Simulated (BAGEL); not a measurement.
# A workflow on singlet [AlCl2]+

Wanted: a single-point energy (singlet [AlCl2]+, HF/ANO-RCC-VDZP), then a single-point energy (doublet AlCl2, CASSCF(3,3)/ANO-RCC-VDZP) of AlCl2. 

The results are computed with BAGEL 1.2.2.

7 further runs of the same task are left out: 5 that didn't finish, 2 set aside as unsound or not needed.

## 1. The system as given

[AlCl2]+ has 3 atoms, charge +1, and is taken as a singlet. SMILES of the parent species: `[Cl][Al][Cl]`. The Cl1–Al2 distance was set to 2.732 Å, away from the relaxed value. That shape belongs to the parent species and isn't relaxed for this state.

Bond lengths: Al2–Cl3 2.102 Å.

## 2. A single-point energy at HF/ANO-RCC-VDZP (density fitting with svp-jkfit) (run 1)

Input file calc.json:

```json
{ "bagel": [

{
  "title": "molecule",
  "basis": "ano-rcc-vdzp.json",
  "df_basis": "svp-jkfit",
  "geometry": [
    { "atom": "Cl", "xyz": [  3.62235554,  1.83790983,  2.16084324 ] },
    { "atom": "Al", "xyz": [ -0.81655066,  0.98398039, -0.33485947 ] },
    { "atom": "Cl", "xyz": [ -1.80204283, -2.74728384, -1.27499822 ] }
  ]
},
{
  "title": "hf",
  "charge": 1
},
{
  "title": "print",
  "file": "orbitals.molden",
  "orbitals": true
}

]}
```

The basis set ANO-RCC-VDZP is read from a file made from the Basis Set Exchange's data (not shown).

Run with:

```sh
BAGEL_NUM_THREADS=1 BAGEL calc.json > calc.out
```

The program printed:

```text
* using 1 threads per process

  ===============================================================
  ===============================================================

  *** Geometry ***

  { "atom" : "Cl", "xyz" : [      3.622356,      1.837910,      2.160843 ] },
  { "atom" : "Al", "xyz" : [     -0.816551,      0.983980,     -0.334859 ] },
  { "atom" : "Cl", "xyz" : [     -1.802043,     -2.747284,     -1.274998 ] },

  Number of auxiliary basis functions:      384

  Since a DF basis is specified, we compute 2- and 3-index integrals:
    o Being stored without compression. Storage requirement is 0.009 GB

  Number of basis functions:       54
  Number of electrons      :       47

    * METHOD: MOLECULE                             0.31

  *** RHF ***

  === Nuclear Repulsion ===
   135.0672782348

      * DIIS with orbital gradients will be used.

  === RHF iteration (ano-rcc-vdzp.json) ===
      0      -1159.64474001          0.01630464           0.04
      1      -1159.72681331          0.01202579           0.04
      2      -1159.78255008          0.00152470           0.04
      3      -1159.78468315          0.00074666           0.04
      4      -1159.78517489          0.00026176           0.04
      5      -1159.78529194          0.00010470           0.04
      6      -1159.78530642          0.00003759           0.04
      7      -1159.78530831          0.00000854           0.04
      8      -1159.78530842          0.00000385           0.04
      9      -1159.78530846          0.00000193           0.04
     10      -1159.78530847          0.00000117           0.04
     11      -1159.78530847          0.00000071           0.04
     12      -1159.78530847          0.00000026           0.04
     13      -1159.78530847          0.00000008           0.04
     14      -1159.78530847          0.00000002           0.04
     15      -1159.78530847          0.00000001           0.04
    * SCF iteration converged.

    * Permanent dipole moment:
           (    1.932979,    -1.464101,     0.886657) a.u.

    * METHOD: HF                                   0.78

    * METHOD: PRINT                                0.02

  ===============================================================
```

Wall time 1.3 s (1 thread of Arm Neoverse N1, shared host).

## 3. Doublet neutral AlCl2: a single-point energy at CASSCF(3,3)/ANO-RCC-VDZP (density fitting with svp-jkfit, 2 states averaged) (run 2)

Input file input.json:

```json
{ "bagel" : [

{
  "title" : "molecule",
  "basis" : "ano-rcc-vdzp.json",
  "df_basis" : "svp-jkfit",
  "angstrom" : false,
  "geometry" : [
    { "atom" : "Cl", "xyz" : [  3.62235554,  1.83790983,  2.16084324 ] },
    { "atom" : "Al", "xyz" : [ -0.81655066,  0.98398039, -0.33485947 ] },
    { "atom" : "Cl", "xyz" : [ -1.80204283, -2.74728384, -1.27499822 ] }
  ]
},
{ "title" : "hf", "charge" : 1 },
{ "title" : "casscf", "nstate" : 2, "nact" : 3, "nclosed" : 22, "nspin" : 1, "active" : [21, 24, 26], "maxiter" : 200, "natocc" : true },
{ "title" : "print", "file" : "orbitals.molden", "orbitals" : true }

]}
```

The basis set ANO-RCC-VDZP is read from a file made from the Basis Set Exchange's data (not shown).

Run with:

```sh
BAGEL_NUM_THREADS=1 BAGEL input.json > input.out
```

The program printed:

```text
* using 1 threads per process

  ===============================================================
  ===============================================================

  *** Geometry ***

  { "atom" : "Cl", "xyz" : [      3.622356,      1.837910,      2.160843 ] },
  { "atom" : "Al", "xyz" : [     -0.816551,      0.983980,     -0.334859 ] },
  { "atom" : "Cl", "xyz" : [     -1.802043,     -2.747284,     -1.274998 ] },

  Number of auxiliary basis functions:      384

  Since a DF basis is specified, we compute 2- and 3-index integrals:
    o Being stored without compression. Storage requirement is 0.009 GB

  Number of basis functions:       54
  Number of electrons      :       47

    * METHOD: MOLECULE                             0.31

  *** RHF ***

  === Nuclear Repulsion ===
   135.0672782348

      * DIIS with orbital gradients will be used.

  === RHF iteration (ano-rcc-vdzp.json) ===
      0      -1159.64474001          0.01630464           0.04
      1      -1159.72681331          0.01202579           0.04
      2      -1159.78255008          0.00152470           0.04
      3      -1159.78468315          0.00074666           0.04
      4      -1159.78517489          0.00026176           0.04
      5      -1159.78529194          0.00010470           0.04
      6      -1159.78530642          0.00003759           0.07
      7      -1159.78530831          0.00000854           0.04
      8      -1159.78530842          0.00000385           0.04
      9      -1159.78530846          0.00000193           0.04
     10      -1159.78530847          0.00000117           0.04
     11      -1159.78530847          0.00000071           0.04
     12      -1159.78530847          0.00000026           0.04
     13      -1159.78530847          0.00000008           0.04
     14      -1159.78530847          0.00000002           0.04
     15      -1159.78530847          0.00000001           0.04
    * SCF iteration converged.

    * Permanent dipole moment:
           (    1.932979,    -1.464101,     0.886657) a.u.

    * METHOD: HF                                   0.81

  ---------------------------
      CASSCF calculation
  ---------------------------

    ==== Active orbitals : =====
         Orbital 21
         Orbital 24
         Orbital 26
    ============================

    * nstate   :      2
    * nclosed  :     22
    * nact     :      3
    * nvirt    :     29
  === CASSCF iteration (ano-rcc-vdzp.json) ===

    * Using the second-order algorithm

      0  0     -1160.12628998     1.37e-02      0.02
      0  1     -1159.99241169     0.00e+00      0.02

      1  0     -1160.14934440     1.64e-03      0.24
      1  1     -1160.03782109     0.00e+00      0.24

      2  0     -1160.14539084     5.94e-04      0.23
      2  1     -1160.04772086     0.00e+00      0.23

      3  0     -1160.13776508     1.02e-03      0.21
      3  1     -1160.06134784     0.00e+00      0.21

      4  0     -1160.13567441     6.96e-04      0.21
      4  1     -1160.06785788     0.00e+00      0.21

      5  0     -1160.13550819     2.97e-04      0.20
      5  1     -1160.06951660     0.00e+00      0.20

      6  0     -1160.13553997     1.21e-04      0.20
      6  1     -1160.06987689     0.00e+00      0.20

      7  0     -1160.13556540     5.34e-05      0.20
      7  1     -1160.06994673     0.00e+00      0.20

      8  0     -1160.13557792     2.52e-05      0.20
      8  1     -1160.06995682     0.00e+00      0.20

      9  0     -1160.13558365     1.22e-05      0.20
      9  1     -1160.06995642     0.00e+00      0.20

     10  0     -1160.13558625     5.95e-06      0.18
     10  1     -1160.06995508     0.00e+00      0.18

     11  0     -1160.13558746     2.90e-06      0.20
     11  1     -1160.06995417     0.00e+00      0.20

     12  0     -1160.13558803     1.41e-06      0.19
     12  1     -1160.06995367     0.00e+00      0.19

     13  0     -1160.13558830     6.84e-07      0.19
     13  1     -1160.06995341     0.00e+00      0.19

     14  0     -1160.13558843     3.32e-07      0.18
     14  1     -1160.06995329     0.00e+00      0.18

     15  0     -1160.13558849     1.61e-07      0.19
     15  1     -1160.06995323     0.00e+00      0.19

     16  0     -1160.13558852     7.82e-08      0.18
     16  1     -1160.06995320     0.00e+00      0.18

     17  0     -1160.13558854     3.79e-08      0.19
     17  1     -1160.06995318     0.00e+00      0.19

     18  0     -1160.13558854     1.84e-08      0.18
     18  1     -1160.06995317     0.00e+00      0.18

     19  0     -1160.13558855     8.93e-09      0.18
     19  1     -1160.06995317     0.00e+00      0.18

    * Second-order optimization converged. *

     guess   0:   closed 1..                  open .1.
     guess   1:   closed .1.                  open 1..

  === FCI iteration ===

      0  0     -1160.12338540     1.90e-02      0.00
      0  1     -1160.05285771     2.76e-02      0.00

      1  0     -1160.13556538     1.22e-03      0.00
      1  1     -1160.06951864     4.25e-03      0.00

      2  0     -1160.13558852     2.94e-05      0.00
      2  1     -1160.06995190     1.93e-04      0.00

      3  0 *   -1160.13558855     7.61e-16      0.00
      3  1 *   -1160.06995317     1.72e-15      0.00

     * ci vector, state   0, <S^2> = 0.7500
       2a.     0.9765106486
       2.a     0.2089516653

     * ci vector, state   1, <S^2> = 0.7500
       a2.     0.9769027454
       aba    -0.1337877163
       a.2    -0.1134751702
       aab    -0.1033695340

    * METHOD: CASSCF                               3.89

    * METHOD: PRINT                                0.02

  ===============================================================
```

It took 5.4 s on 1 thread of Arm Neoverse N1, shared host.

## 4. What came out

| quantity | value |
| --- | --- |
| run 1, HF/ANO-RCC-VDZP: total energy | -1159.78531 Eh |
| run 1, HF/ANO-RCC-VDZP: HOMO energy | -17.50 eV |
| run 1, HF/ANO-RCC-VDZP: LUMO energy | -9.05 eV |
| run 1, HF/ANO-RCC-VDZP: HOMO–LUMO gap | 8.45 eV |
| doublet neutral AlCl2: energy of the lowest of 2 roots | -1160.13559 Eh |
| doublet neutral AlCl2: lowest excitation energy within this active space | 1.79 eV |

What this shows: The basis (run 1, HF/ANO-RCC-VDZP) was made for a relativistic Hamiltonian, but the run is non-relativistic. The orbitals (doublet neutral AlCl2) are averaged over several states, so each root lies above its own optimum (it can stand above Hartree-Fock), and forces and dipoles share that bias. The basis (doublet neutral AlCl2) was made for a relativistic Hamiltonian, but the run is non-relativistic.
